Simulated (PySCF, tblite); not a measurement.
# H3NO: bond homolysis, EPR parameters, part 3 of 3

tblite 0.8.0 and PySCF 2.14.0. Atoms count from 0.

## 24. Single point (NH₂ radical): M06-L/pcseg-2

Geometry: PBE0-D3(BJ)/def2-SVPD.

Job settings and geometry (Å):

```
{"job": {"kind": "sp", "xc": "M06-L", "basis": "pcseg-2", "grid": 3}, "charge": 0, "multiplicity": 2}
N     -0.384117     0.139616     0.245973
H     -1.068916    -0.614183     0.096235
H     -0.753036     0.909004    -0.329855
```

The program printed:

```text
coarse grid: 10064 points
cycle   1  E = -55.8775060064  dE = -1.261e-01  |g| = 1.697e-01  |ddm| = 7.831e-01
cycle   2  E = -55.8771408374  dE =  3.652e-04  |g| = 1.781e-01  |ddm| = 2.667e-01
cycle   3  E = -55.8912451280  dE = -1.410e-02  |g| = 3.278e-02  |ddm| = 1.443e-01
cycle   4  E = -55.8917193501  dE = -4.742e-04  |g| = 6.110e-03  |ddm| = 2.422e-02
cycle   5  E = -55.8917382472  dE = -1.890e-05  |g| = 8.342e-04  |ddm| = 4.802e-03
cycle   6  E = -55.8917389689  dE = -7.217e-07  |g| = 1.924e-04  |ddm| = 1.122e-03
final grid: 33520 points
cycle   7  E = -55.8915049650  dE = -3.894e-06  |g| = 6.171e-04  |ddm| = 2.756e-03
cycle   8  E = -55.8915050674  dE = -1.024e-07  |g| = 3.991e-04  |ddm| = 5.716e-04
cycle   9  E = -55.8915051205  dE = -5.310e-08  |g| = 2.062e-04  |ddm| = 3.440e-04
cycle  10  E = -55.8915051409  dE = -2.043e-08  |g| = 3.714e-05  |ddm| = 1.587e-04
cycle  11  E = -55.8915051420  dE = -1.091e-09  |g| = 7.095e-06  |ddm| = 4.101e-05
converged SCF energy = -55.8915051420
```

Wall time 2.6 s (1 thread of Arm Neoverse N1, shared host).

## 25. Single point (HO radical): M06-L/pcseg-2

Geometry: PBE0-D3(BJ)/def2-SVPD.

Job settings and geometry (Å):

```
{"job": {"kind": "sp", "xc": "M06-L", "basis": "pcseg-2", "grid": 3}, "charge": 0, "multiplicity": 2}
O      0.790750    -0.281280    -0.406046
H      1.457801    -0.145461     0.291453
```

The program printed:

```text
coarse grid: 7656 points
cycle   1  E = -75.7255270611  dE = -6.342e-02  |g| = 2.578e-01  |ddm| = 6.947e-01
cycle   2  E = -75.7140082239  dE =  1.152e-02  |g| = 3.201e-01  |ddm| = 3.264e-01
cycle   3  E = -75.7516582381  dE = -3.765e-02  |g| = 2.467e-02  |ddm| = 1.902e-01
cycle   4  E = -75.7518947314  dE = -2.365e-04  |g| = 5.472e-03  |ddm| = 1.682e-02
cycle   5  E = -75.7519073264  dE = -1.260e-05  |g| = 9.752e-04  |ddm| = 4.532e-03
cycle   6  E = -75.7519079903  dE = -6.639e-07  |g| = 1.973e-04  |ddm| = 9.423e-04
final grid: 23896 points
cycle   7  E = -75.7515195494  dE = -1.211e-06  |g| = 2.328e-04  |ddm| = 1.773e-03
cycle   8  E = -75.7515195720  dE = -2.262e-08  |g| = 6.564e-05  |ddm| = 2.135e-04
cycle   9  E = -75.7515195739  dE = -1.909e-09  |g| = 3.576e-05  |ddm| = 5.832e-05
converged SCF energy = -75.7515195739
```

Run time: 1.2 s. Hardware: 1 thread of Arm Neoverse N1, shared host.

## 26. Single point (H₂NO radical, [NH]O): M06-L/pcseg-2

Geometry: PBE0-D3(BJ)/def2-SVPD.

Job settings and geometry (Å):

```
{"job": {"kind": "sp", "xc": "M06-L", "basis": "pcseg-2", "grid": 3}, "charge": 0, "multiplicity": 2}
N      0.835855     0.029054     0.312687
O     -0.293462     0.276297    -0.377475
H      1.561327     0.291093    -0.366705
H     -1.013718     0.046354     0.222270
```

The program printed:

```text
coarse grid: 15248 points
cycle   1  E = -131.0682259311  dE =  1.288e-01  |g| = 3.285e-01  |ddm| = 1.106e+00
cycle   2  E = -130.9898222261  dE =  7.840e-02  |g| = 5.617e-01  |ddm| = 4.518e-01
cycle   3  E = -131.0986852935  dE = -1.089e-01  |g| = 1.324e-01  |ddm| = 3.216e-01
cycle   4  E = -131.1055166060  dE = -6.831e-03  |g| = 3.104e-02  |ddm| = 9.685e-02
cycle   5  E = -131.1059139107  dE = -3.973e-04  |g| = 8.708e-03  |ddm| = 2.628e-02
cycle   6  E = -131.1059469302  dE = -3.302e-05  |g| = 1.419e-03  |ddm| = 7.929e-03
cycle   7  E = -131.1059483529  dE = -1.423e-06  |g| = 5.511e-04  |ddm| = 1.977e-03
final grid: 47600 points
cycle   8  E = -131.1057566050  dE = -2.560e-06  |g| = 1.916e-03  |ddm| = 4.092e-03
cycle   9  E = -131.1057512800  dE =  5.325e-06  |g| = 4.260e-03  |ddm| = 2.938e-03
cycle  10  E = -131.1057579020  dE = -6.622e-06  |g| = 1.483e-04  |ddm| = 2.095e-03
cycle  11  E = -131.1057579116  dE = -9.644e-09  |g| = 5.988e-05  |ddm| = 1.313e-04
converged SCF energy = -131.1057579116
```

Wall time 6.2 s (1 thread of Arm Neoverse N1, shared host).

## 27. Bond homolysis: M06-L/pcseg-2

This step combines the energies above: geometries from PBE0-D3(BJ)/def2-SVPD, zero-point and thermal terms from GFN2-xTB.

Job settings and geometry (Å):

```
{"job": {"kind": "bd", "cap": 8, "geom": {"xc": "PBE0", "basis": "def2-SVPD", "d3": "d3bj", "grid": 1}, "level": {"xc": "M06-L", "basis": "pcseg-2", "grid": 3}}, "charge": 0, "multiplicity": 1}
N     -0.405791     0.150994     0.248417
O      0.788025    -0.258450    -0.386489
H     -1.052452    -0.627505     0.129060
H     -0.767645     0.911498    -0.325546
H      1.455107    -0.170830     0.300188
```

Output (the driver's rows laid out field by field):

```text
homolysis bond by bond, M06-L/pcseg-2 // PBE0-D3(BJ)/def2-SVPD

row 1
  atoms                   1 4
  elements                O H
  length                  0.9614
  fragments               formula H2NO, charge 0, multiplicity 2, smiles N[O], kept yes, pieces 1, point_group Cs, largest_spin O 0.605; formula H, charge 0, multiplicity 2, smiles [H], kept yes, pieces 1
  electronic              318.72
  zero_kelvin             285.04
  enthalpy                290.64
  free_energy             257.15

row 2
  atoms                   0 1
  elements                N O
  length                  1.4128
  fragments               formula H2N, charge 0, multiplicity 2, smiles [NH2], kept yes, pieces 1, point_group C2v, largest_spin N 1.064; formula HO, charge 0, multiplicity 2, smiles [OH], kept yes, pieces 1, point_group Cinfv, largest_spin O 1.033
  electronic              272.52
  zero_kelvin             243.1
  enthalpy                250.3
  free_energy             208.24

row 3
  atoms                   0 2
  elements                N H
  length                  1.0191
  fragments               formula H2NO, charge 0, multiplicity 2, smiles [NH]O, kept yes, pieces 1, point_group Cs, largest_spin N 0.819; formula H, charge 0, multiplicity 2, smiles [H], kept yes, pieces 1
  electronic              360.36
  zero_kelvin             328.05
  enthalpy                333.13
  free_energy             300.26
```

Run time: 23 s. Hardware: 1 thread of Arm Neoverse N1, shared host.

Dissociation energies (kJ/mol, gas phase, 298 K for the thermal columns):

```csv
bond,fragments,electronic,enthalpy,free energy
O1–H4,N[O] + [H],318.7,290.6,257.1
N0–O1,[NH2] + [OH],272.5,250.3,208.2
N0–H2,[NH]O + [H],360.4,333.1,300.3
```

## 28. Summary of results

The summary covers parts 1 to 3.

```
                                          quantity                     value
         strongest single infrared mode (GFN2-xTB)      249 cm⁻¹, 229 km/mol
                      zero-point energy (GFN2-xTB)             23.7 kcal/mol
                                       point group                        Cs
              rotational constants (main isotopes)  194.91, 26.26, 26.14 GHz
             surface potential, least and greatest        -1.43 V and 2.18 V
bond enthalpy (ΔH), O1–H4 (wB97X-D3(BJ)/def2-TZVP)              301.8 kJ/mol
bond enthalpy (ΔH), N0–O1 (wB97X-D3(BJ)/def2-TZVP)              268.8 kJ/mol
bond enthalpy (ΔH), N0–H2 (wB97X-D3(BJ)/def2-TZVP)              342.0 kJ/mol
         bond enthalpy (ΔH), O1–H4 (M06-L/pcseg-2)              290.6 kJ/mol
         bond enthalpy (ΔH), N0–O1 (M06-L/pcseg-2)              250.3 kJ/mol
```

No mode is imaginary among the 9: a minimum at this level. The strongest single mode, at 249 cm⁻¹, moves mainly H4. GFN2-xTB is a fitted tight-binding method: band positions and strengths are rough. Its intensities can rank the bands wrongly. Relaxing lowered the energy by 0.012 eV in 3 steps; the close pair that moved most is N0–O1, from 1.432 to 1.413 Å (PBE0/def2-SVPD). At wB97X-D3(BJ)/def2-TZVP the bond enthalpy (ΔH) runs from 268.8 kJ/mol (N0–O1) to 342.0 kJ/mol (N0–H2). At M06-L/pcseg-2 the bond enthalpy (ΔH) runs from 250.3 kJ/mol (N0–O1) to 333.1 kJ/mol (N0–H2).
